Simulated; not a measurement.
A made-up structure of C3H5N, singlet:

C1  (-0.153, 0.568, -1.160)
C2  (0.185, -0.249, 2.311)
C3  (0.215, -0.385, 1.097)
N4  (0.360, -0.462, -0.198)
H5  (-0.877, 0.134, -1.856)
H6  (-0.641, 1.389, -0.635)
H7  (0.664, 0.987, -1.754)
H8  (0.847, -1.283, -0.557)
H9  (-0.665, -0.662, 2.793)
(Å)

It is relaxed with PBE-D4/def2-SVP and then PBE0-D4/def2-TZVP. Atoms count as bonded within 1.22 times the sum of their covalent radii (H–H: 0.88 Å). The end point is not checked to be a true minimum.

(1) Does its bonding change? (Judge from chemistry; the calculation decides.)

## Answers

(1) Computed: No: no bond forms or breaks.

Where it ends: The first stage lowers the energy by 0.53 eV in 14 steps. It ends as C₃H₅N (C#CNC):
```
9
angstrom
C -0.1170 0.5619 -1.1588
C -0.2800 -0.5340 2.1233
C 0.1592 -0.4166 1.0087
N 0.6563 -0.2313 -0.2190
H -1.0748 0.0992 -1.4251
H -0.3165 1.5387 -0.7177
H 0.4723 0.7096 -2.0646
H 1.0889 -1.0503 -0.6178
H -0.6524 -0.6405 3.1127
```

For scale, one of the runs: PBE0-D4/def2-TZVP relaxation, 154 basis functions, launched by `dft run in.yaml --threads 2 --pin off --events-out ev --progress --plain --max-ram 4352MiB`. The run took about 19 s on 2 CPU threads of an Arm Neoverse V1 (shared host).
